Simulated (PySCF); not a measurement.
## An excited-state table with gaps

Compound: butadiene monoxide, C4H6O.
InChI=1S/C4H6O/c1-2-4-3-5-4/h2,4H,1,3H2/t4-/m1/s1

Computed with TDDFT PBE0/def2-SVPD, vertical, gas phase, core orbitals frozen in the response in PySCF 2.14.0, density-fitted response routines. One conformer (not necessarily the lowest) at the GFN2-xTB geometry, without solvent, vibrations or thermal averaging. Torsions of this conformer, `[CH2:1]=[CH:2][C@@H:3]1[CH2:4][O:5]1`: C1–C2–C3–C4 -142°.

Orbital energies (eV): HOMO-3 -10.23, HOMO-2 -9.74, HOMO-1 -8.19, HOMO -7.50, LUMO -0.13, LUMO+1 1.05, LUMO+2 1.33.

Lowest singlets, with some entries withheld (?).

```tsv
state	E (eV)	f	main configurations (H = HOMO, L = LUMO)
S1	6.59	0.056	H-1→L (75%), H→L (23%)
S2	7.01	0.404	H→L (68%), H-1→L (22%)
S3	?	?	?
S4	7.63	0.0097	H→L+2 (66%), H→L+3 (32%)
S5	7.78	0.0027	H→L+3 (59%), H→L+2 (30%)
S6	?	?	?
```

(1) Fill in the withheld entries.

(2) What is the mean static polarisability from the same response equations?

(3) How far apart are S1 and S6, in eV and cm⁻¹?

(4) Where do the lowest triplets lie (Tamm–Dancoff)?

## Answers

(1) 
- S3: E = 7.37 eV; f = 0.057; H→L+1 (90%)
- S6: E = 8.10 eV; f = 0.018; H-1→L+1 (80%), H-1→L+3 (10%)

(2) 52.0 au (7.71 Å³), with principal values 40.3, 44.8 and 70.9 au.

(3) 8.095 − 6.590 = 1.505 eV, or about 12140 cm⁻¹.

(4) T1 4.28 eV, H→L (88%); T2 6.38 eV, H-1→L (92%). E(S1) − E(T1) = +2.32 eV.

Run time: the TDDFT PBE0/def2-SVPD run behind this (11 atoms in its input) took 34 s (wall time) on one thread (processor not recorded).
